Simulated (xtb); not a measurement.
# GFN2-xTB run of AlH (SMILES [AlH])

Wanted: the harmonic vibrations of AlH. 

The calculation is run with xtb 6.7.1 later snapshot.

6 further runs of the same task are left out: 6 set aside as unsound or not needed.

## Step 1: The molecule

AlH has 2 atoms, charge 0, and is taken as a singlet. SMILES: `[AlH]`. Geometry: optimised at GFN2-xTB.

Bond lengths: Al1–H2 1.613 Å.

## Step 2: The harmonic vibrations at GFN2-xTB

xcontrol

```
$hess
   step=0.001
$end
```

mol.xyz

```xyz
2
AlH
Al     0.000000     0.000000     0.000199
H      0.000000     0.000000     1.613271
```

Run with:

```
xtb mol.xyz --input xcontrol --gfn 2 --hess > run.log 2> xtb.err
```

What it wrote:

```text
* xtb version 6.7.1
   ID    Z sym.   atoms
    1   13 Al     1
    2    1 H      2

           -------------------------------------------------
          |                Calculation Setup                |
           -------------------------------------------------

          program call               : xtb mol.xyz --input xcontrol --gfn 2 --hess
          coordinate file            : mol.xyz
          omp threads                :                     1

           -------------------------------------------------
          |                 G F N 2 - x T B                 |
           -------------------------------------------------

      * Hamiltonian:
        H0-scaling (s, p, d)           1.850000    2.230000    2.230000
        zeta-weighting                 0.500000
      * Dispersion:
        s8                             2.700000
        a1                             0.520000
        a2                             5.000000
        s9                             5.000000
      * Repulsion:
        kExp                           1.500000    1.000000
        rExp                           1.000000
      * Coulomb:
        alpha                          2.000000
        third order                    shell-resolved
        anisotropic                    true
        a3                             3.000000
        a5                             4.000000
        cn-shift                       1.200000
        cn-exp                         4.000000
        max-rad                        5.000000

          ...................................................
          :                      SETUP                      :
          :.................................................:
          :  # basis functions                  11          :
          :  # atomic orbitals                  10          :
          :  # shells                            4          :
          :  # electrons                         4          :
          :  max. iterations                   250          :
          :  Hamiltonian                  GFN2-xTB          :
          :  restarted?                      false          :
          :  GBSA solvation                  false          :
          :  PC potential                    false          :
          :  electronic temp.          300.0000000     K    :
          :  accuracy                    1.0000000          :
          :  -> integral cutoff          0.2500000E+02      :
          :  -> integral neglect         0.1000000E-07      :
          :  -> SCF convergence          0.1000000E-05 Eh   :
          :  -> wf. convergence          0.1000000E-03 e    :
          :  Broyden damping             0.4000000          :
          :  net charge                          0          :
          :  unpaired electrons                  0          :
          ...................................................

 iter      E             dE          RMSdq      gap      omega  full diag
   1     -1.4849215 -0.148492E+01  0.200E+01    2.34       0.0  T
   2     -1.4899377 -0.501627E-02  0.145E+01    2.22       1.0  T
   3     -1.4889633  0.974440E-03  0.112E+01    2.23       1.0  T
   4     -1.4898935 -0.930248E-03  0.345E+00    2.22       1.0  T
   5     -1.4917462 -0.185263E-02  0.417E-01    2.31       1.0  T
   6     -1.4917541 -0.792810E-05  0.635E-02    2.30       1.1  T
   7     -1.4917544 -0.319886E-06  0.349E-02    2.29       2.0  T
   8     -1.4917545 -0.499777E-07  0.159E-03    2.29      44.5  T
   9     -1.4917545  0.560008E-10  0.144E-03    2.29      49.2  T
  10     -1.4917545 -0.838496E-10  0.570E-06    2.29   12410.8  T
  11     -1.4917545 -0.266454E-14  0.170E-07    2.29  100000.0  T

   *** convergence criteria satisfied after 11 iterations ***

         #    Occupation            Energy/Eh            Energy/eV
      -------------------------------------------------------------
         1        2.0000           -0.4310688             -11.7300
         2        2.0000           -0.3181798              -8.6581 (HOMO)
         3                         -0.2338961              -6.3646 (LUMO)
         4                         -0.2338961              -6.3646
         5                         -0.1947974              -5.3007
         6                         -0.1395563              -3.7975
         7                         -0.1395563              -3.7975
       ...                                ...                  ...
        10                          0.6694611              18.2170
      -------------------------------------------------------------
                  HL-Gap            0.0842837 Eh            2.2935 eV
             Fermi-level           -0.2760380 Eh           -7.5114 eV

 SCC (total)                   0 d,  0 h,  0 min,  0.001 sec
 SCC setup                      ...        0 min,  0.000 sec (  4.475%)
 Dispersion                     ...        0 min,  0.000 sec (  1.356%)
 classical contributions        ...        0 min,  0.000 sec (  0.384%)
 integral evaluation            ...        0 min,  0.000 sec ( 10.166%)
 iterations                     ...        0 min,  0.001 sec ( 69.029%)
 molecular gradient             ...        0 min,  0.000 sec (  6.421%)
 printout                       ...        0 min,  0.000 sec (  7.180%)

         :::::::::::::::::::::::::::::::::::::::::::::::::::::
         ::                     SUMMARY                     ::
         :::::::::::::::::::::::::::::::::::::::::::::::::::::
         :: total energy              -1.487848687916 Eh    ::
         :: gradient norm              0.000000186021 Eh/a0 ::
         :: HOMO-LUMO gap              2.293476257483 eV    ::
         ::.................................................::
         :: SCC energy                -1.491754471736 Eh    ::
         :: -> isotropic ES            0.006381911485 Eh    ::
         :: -> anisotropic ES          0.003219160903 Eh    ::
         :: -> anisotropic XC         -0.003476535483 Eh    ::
         :: -> dispersion             -0.000599534129 Eh    ::
         :: repulsion energy           0.003905783819 Eh    ::
         :: add. restraining           0.000000000000 Eh    ::
         :: total charge               0.000000000000 e     ::
         :::::::::::::::::::::::::::::::::::::::::::::::::::::

           -------------------------------------------------
          |                Numerical Hessian                |
           -------------------------------------------------
step length          :   0.00100
SCC accuracy         :   0.30000
Hessian scale factor :   1.00000
frozen atoms in %    :   0.00000    0
RMS gradient         :   0.00000

writing file <hessian>, containing the non-mass-weighted Hessian matrix in atomic units (Eₕ/Bohr²).

 vibrational frequencies (cm⁻¹)
eigval :        0.00     0.00     0.00     0.00     0.00  1540.23
           -------------------------------------------------
          |                Property Printout                |
           -------------------------------------------------

    * Orbital Energies and Occupations

         #    Occupation            Energy/Eh            Energy/eV
      -------------------------------------------------------------
         1        2.0000           -0.4310688             -11.7300
         2        2.0000           -0.3181798              -8.6581 (HOMO)
         3                         -0.2338961              -6.3646 (LUMO)
         4                         -0.2338961              -6.3646
         5                         -0.1947974              -5.3007
         6                         -0.1395563              -3.7975
         7                         -0.1395563              -3.7975
         8                         -0.1321200              -3.5952
         9                         -0.1321200              -3.5952
        10                          0.6694611              18.2170
      -------------------------------------------------------------
Molecule has the following symmetry elements: (Cinf) (sigma)
It seems to be the Cinfv point group
                  HL-Gap            0.0842837 Eh            2.2935 eV
             Fermi-level           -0.2760380 Eh           -7.5114 eV

     #   Z          covCN         q      C6AA      α(0)
     1  13          0.861     0.246   369.769    50.133
     2   1          0.861    -0.246    15.160     6.099

 Mol. C6AA /au·bohr⁶  :        518.123627
 Mol. C8AA /au·bohr⁸  :      40155.927913
 Mol. α(0) /au        :         56.232131

Wiberg/Mayer (AO) data.
largest (>0.10) Wiberg bond orders for each atom

 ---------------------------------------------------------------------------
     #   Z sym  total        # sym  WBO       # sym  WBO       # sym  WBO
 ---------------------------------------------------------------------------
     1  13      0.939 --     2      0.939
     2   1      0.939 --     1      0.939
 ---------------------------------------------------------------------------

Topologies differ in total number of bonds
Writing topology from bond orders to xtbtopo.mol

molecular dipole:
                 x           y           z       tot (Debye)
 q only:       -0.000      -0.000      -0.751
   full:       -0.000      -0.000      -0.620       1.577
molecular quadrupole (traceless):
                xx          xy          yy          xz          yz          zz
 q only:        1.145      -0.000       1.145      -0.000      -0.000      -2.289
  q+dip:        0.862      -0.000       0.862      -0.000      -0.000      -1.724
   full:        2.578      -0.000       2.578      -0.000      -0.000      -5.156

           -------------------------------------------------
          |               Frequency Printout                |
           -------------------------------------------------
 vibrational frequencies (cm⁻¹)
eigval :        0.00     0.00     0.00     0.00     0.00  1540.23
 reduced masses (amu)
    1:      1.04    2:      1.04    3:     13.99    4:     13.99    5:     13.99    6:      1.04
 IR intensities (km·mol⁻¹)
    1:     41.54    2:     41.54    3:      0.00    4:      0.00    5:      0.00    6:    272.38
 Raman intensities (Ä⁴*amu⁻¹)
    1:      0.00    2:      0.00    3:      0.00    4:      0.00    5:      0.00    6:      0.00
 output can be read by thermo (or use thermo option).
 writing <g98.out> molden fake output.
 recommended (thermochemical) frequency scaling factor: 1.0
           -------------------------------------------------
          |             Thermodynamic Functions             |
           -------------------------------------------------

cin symmetry found (for desy threshold:  0.10E+00) used in thermo

          ...................................................
          :                      SETUP                      :
          :.................................................:
          :  # frequencies                           1      :
          :  # imaginary freq.                       0      :
          :  linear?                              true      :
          :  only rotor calc.                    false      :
          :  symmetry                              cin      :
          :  rotational number                       1      :
          :  scaling factor                  1.0000000      :
          :  rotor cutoff                   50.0000000 cm⁻¹ :
          :  imag. cutoff                  -20.0000000 cm⁻¹ :
          :.................................................:

    mode    ω/cm⁻¹     T·S(HO)/kcal·mol⁻¹    T·S(FR)/kcal·mol⁻¹   T·S(vib)
   ------------------------------------------------------------------------
   ------------------------------------------------------------------------

   temp. (K)  partition function   enthalpy   heat capacity  entropy
                                   cal/mol     cal/K/mol   cal/K/mol   J/K/mol
 298.15  VIB   1.00                    2.607      0.065      0.010
         ROT   31.1                  592.485      1.987      8.816
         INT   31.1                  595.092      2.052      8.826
         TR   0.453E+25             1481.212      4.968     35.922
         TOT                        2076.3042     7.0202    44.7486   187.2281

       T/K    H(0)-H(T)+PV         H(T)/Eh          T*S/Eh         G(T)/Eh
   ------------------------------------------------------------------------
    298.15    0.330880E-02    0.681769E-02    0.212615E-01   -0.144438E-01
   ------------------------------------------------------------------------

         :::::::::::::::::::::::::::::::::::::::::::::::::::::
         ::                  THERMODYNAMIC                  ::
         :::::::::::::::::::::::::::::::::::::::::::::::::::::
         :: total free energy          -1.502292494904 Eh   ::
         ::.................................................::
         :: total energy               -1.487848687915 Eh   ::
         :: zero point energy           0.003508892111 Eh   ::
         :: G(RRHO) w/o ZPVE           -0.017952699099 Eh   ::
         :: G(RRHO) contrib.           -0.014443806988 Eh   ::
         :::::::::::::::::::::::::::::::::::::::::::::::::::::

           -------------------------------------------------
          | TOTAL ENERGY               -1.487848687915 Eh   |
          | TOTAL ENTHALPY             -1.481030994441 Eh   |
          | TOTAL FREE ENERGY          -1.502292494904 Eh   |
          | GRADIENT NORM               0.000000185777 Eh/α |
          | HOMO-LUMO GAP               2.293476248210 eV   |
           -------------------------------------------------

------------------------------------------------------------------------
------------------------------------------------------------------------
 total:
 * wall-time:     0 d,  0 h,  0 min,  0.013 sec
 *  cpu-time:     0 d,  0 h,  0 min,  0.013 sec
 * ratio c/w:     1.000 speedup
 SCF:
 * wall-time:     0 d,  0 h,  0 min,  0.001 sec
 *  cpu-time:     0 d,  0 h,  0 min,  0.001 sec
 * ratio c/w:     1.000 speedup
 analytical hessian:
 * wall-time:     0 d,  0 h,  0 min,  0.005 sec
 *  cpu-time:     0 d,  0 h,  0 min,  0.005 sec
 * ratio c/w:     1.000 speedup
```

Standard error:

```text
normal termination of xtb
```

It took 0.026 s on 1 thread of Arm Neoverse V1, shared host.

## Step 3: Results

Level: GFN2-xTB.

```
                      quantity         value
                  total energy   -1.48785 Eh
                 dipole moment        1.58 D
                   HOMO energy      -8.66 eV
                   LUMO energy      -6.36 eV
                 HOMO–LUMO gap       2.29 eV
             dispersion energy  -1.57 kJ/mol
mean polarisability (D4 model)    56.2 bohr³
           harmonic wavenumber     1540 cm⁻¹
             zero-point energy    9.2 kJ/mol
```

What this shows: The one mode is real, so the shape is a minimum at this level.
